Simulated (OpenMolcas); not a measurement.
**A workflow on quartet SiHCl2**

Wanted: a single-point energy (UHF/STO-3G), then the energy (CASSCF(3,3)/STO-3G), then a single-point energy (CASPT2(3,3)/STO-3G), then a single-point energy (SC-NEVPT2(3,3)/STO-3G), then the energy (MRCI(3,3)/STO-3G) of quartet SiHCl2. 

The calculation is run with OpenMolcas 26.06.

2 further runs of the same task are left out: 1 for a known fault of the program, 1 set aside as unsound or not needed.

### Step 1. The molecule

The species is SiHCl2 (4 atoms), meant as a quartet with charge 0. SMILES of the parent species: `Cl[SiH]Cl`. Geometry: relaxed at PBE0-D4/def2-TZVP. That shape belongs to the parent species and isn't relaxed for this state.

Bond lengths: Cl1–Si2 2.047 Å, Si2–Cl3 2.047 Å, Si2–H4 1.488 Å. Angles: Cl1–Si2–Cl3 110.2°, Cl1–Si2–H4 108.0°, Cl3–Si2–H4 108.0°.

### Step 2. A single-point energy at UHF/STO-3G (run 1)

step1.inp

```
* Cl2HSi Hartree-Fock

&GATEWAY
 BASLIB = $CurrDir
 BASISSET
 Cl.STO-3G....
 Cl1 -1.646600 0.177800 0.889400 angstrom
 Cl3 0.250900 -0.281300 -1.841700 angstrom
 End of Basis
 BASISSET
 Si.STO-3G....
 Si2 0.187600 -0.414200 0.200000 angstrom
 End of Basis
 BASISSET
 H.STO-3G....
 H4 1.208200 0.517700 0.752400 angstrom
 End of Basis

&SEWARD

&SCF
 UHF
 SPIN = 4
 SCRAMBLE = 0.25
 PRORBITALS = 1 1
```

The basis set STO-3G is read from a file made from the Basis Set Exchange's data (not shown).

On the command line:

```console
$ export MOLCAS_MEM=1860
$ pymolcas step1.inp > step1.log
```

The program printed (excerpt; [...] marks lines left out):

```text
--- Start Module: gateway ---
[...]
--- Stop Module: gateway /rc=_RC_ALL_IS_WELL_ ---
--- Start Module: seward ---
[...]
      Basis functions           28
--- Stop Module: seward /rc=_RC_ALL_IS_WELL_ ---
--- Start Module: scf ---
[...]
       Convergence after  32 Iterations
[...]
::    Total SCF energy                              -1195.0605269914
[...]
      Total spin, S                                     1.5002193797
[...]
      Total electronic charge=   49.000000
      Total            charge=   -0.000000
[...]
      Dipole Moment (debye):
      Origin of the operator (angstrom)=   -0.4280   -0.1485   -0.2724
                   X=  3.2503E+00               Y= -1.7744E+00               Z= -2.9045E+00           Total=  4.7062E+00
      Quadrupole Moment (debye*angstrom):
[...]
--- Stop Module: scf /rc=_RC_ALL_IS_WELL_ ---
[...]
```

Run time: 2.4 s. Hardware: 1 thread of Arm Neoverse V1, shared host; peak memory 0.37 GiB.

### Step 3. A single-point energy at CASSCF(3,3)/STO-3G (run 2)

step2.inp

```
&GATEWAY
BASLIB
$CurrDir
BASISSET
Cl.STO-3G....
Cl1 -1.646600 0.177800 0.889400 angstrom
Cl3 0.250900 -0.281300 -1.841700 angstrom
End of Basis
BASISSET
Si.STO-3G....
Si2 0.187600 -0.414200 0.200000 angstrom
End of Basis
BASISSET
H.STO-3G....
H4 1.208200 0.517700 0.752400 angstrom
End of Basis
&SEWARD
&RASSCF
FILEORB
$CurrDir/step1.UnaOrb
SPIN
4
NACTEL
3 0 0
INACTIVE
23
RAS2
3
ORBLISTING
Nothing
ORBAPPEAR
Compact
```

The basis set STO-3G is read from a file made from the Basis Set Exchange's data (not shown).

On the command line:

```console
$ export MOLCAS_MEM=1860
$ pymolcas step2.inp > step2.log
```

The program printed (excerpt; [...] marks lines left out):

```text
--- Start Module: gateway ---
[...]
--- Stop Module: gateway /rc=_RC_ALL_IS_WELL_ ---
--- Start Module: seward ---
[...]
      Basis functions           28
--- Stop Module: seward /rc=_RC_ALL_IS_WELL_ ---
--- Start Module: rasscf ---
[...]
      Number of active orbitals                  3
[...]
      Spin quantum number                      1.5
[...]
      Active orbitals                            3
[...]
      Number of CSFs                             1
[...]
      Number of root(s) required                 1
[...]
      Convergence after 15 iterations
[...]
      printout of CI-coefficients larger than  0.05 for root  1
      energy=   -1195.060281
      conf/sym  111     Coeff  Weight
             1  uuu   1.00000 1.00000
      Natural orbitals and occupation numbers for root  1
      sym 1:   1.000000   1.000000   1.000000
      ************************************************************************************************************************
      *                                                    Final results                                                     *
[...]
::    RASSCF root number  1 Total energy:  -1195.06028082
[...]
      Total electronic charge=   49.000000
      Total            charge=   -0.000000
[...]
      Dipole Moment (debye):
      Origin of the operator (angstrom)=   -0.4280   -0.1485   -0.2724
                   X=  3.2505E+00               Y= -1.7758E+00               Z= -2.8997E+00           Total=  4.7040E+00
      Quadrupole Moment (debye*angstrom):
[...]
--- Stop Module: rasscf /rc=_RC_ALL_IS_WELL_ ---
[...]
```

Wall time 2 s (1 thread of Arm Neoverse V1, shared host); peak memory 0.37 GiB.

### Step 4. A single-point energy at CASPT2(3,3)/STO-3G (run 3)

step3.input

```
* Cl2HSi CASPT2
&GATEWAY
BasLib=$CurrDir
BasisSet
Cl.STO-3G....
Cl1 -1.646600 0.177800 0.889400 angstrom
Cl3 0.250900 -0.281300 -1.841700 angstrom
End of Basis
BasisSet
Si.STO-3G....
Si2 0.187600 -0.414200 0.200000 angstrom
End of Basis
BasisSet
H.STO-3G....
H4 1.208200 0.517700 0.752400 angstrom
End of Basis
&SEWARD
&RASSCF
FileOrb=$CurrDir/step2.RasOrb
Spin=4
Nactel=3 0 0
Inactive=23
Ras2=3
OrbListing=Nothing
OrbAppear=Compact
&CASPT2
Imaginary=0.1
Frozen=15
```

The basis set STO-3G is read from a file made from the Basis Set Exchange's data (not shown).

On the command line:

```console
$ export MOLCAS_MEM=1860
$ pymolcas step3.input > step3.log
```

The program printed (excerpt; [...] marks lines left out):

```text
--- Start Module: gateway ---
[...]
--- Stop Module: gateway /rc=_RC_ALL_IS_WELL_ ---
[...]
      Basis functions           28
[...]
--- Start Module: rasscf ---
[...]
      Number of active orbitals                  3
[...]
      Spin quantum number                      1.5
[...]
      Active orbitals                            3
[...]
      Number of CSFs                             1
[...]
      Number of root(s) required                 1
[...]
      Convergence after  4 iterations
[...]
      printout of CI-coefficients larger than  0.05 for root  1
      energy=   -1195.060281
      conf/sym  111     Coeff  Weight
             1  uuu   1.00000 1.00000
      Natural orbitals and occupation numbers for root  1
      sym 1:   1.000000   1.000000   1.000000
      ************************************************************************************************************************
      *                                                    Final results                                                     *
[...]
::    RASSCF root number  1 Total energy:  -1195.06028083
[...]
      Total electronic charge=   49.000000
      Total            charge=   -0.000000
[...]
      Dipole Moment (debye):
      Origin of the operator (angstrom)=   -0.4280   -0.1485   -0.2724
                   X=  3.2505E+00               Y= -1.7758E+00               Z= -2.8997E+00           Total=  4.7040E+00
      Quadrupole Moment (debye*angstrom):
[...]
--- Stop Module: rasscf /rc=_RC_ALL_IS_WELL_ ---
--- Start Module: caspt2 ---
[...]
 ###    WARNING: User changed nr of frozen orbitals.                         ###
 ###############################################################################
[...]
      E2 (Variational):          -0.0245211568
      Total energy:           -1195.0848019841
[...]
      Reference weight:           0.98555
[...]
::    CASPT2 Root  1     Total energy:  -1195.08480198
[...]
--- Stop Module: caspt2 /rc=_RC_ALL_IS_WELL_ ---
[...]
```

Wall time 1.9 s (1 thread of Arm Neoverse V1, shared host); peak memory 0.37 GiB.

(Continued in part 2 of 2.)
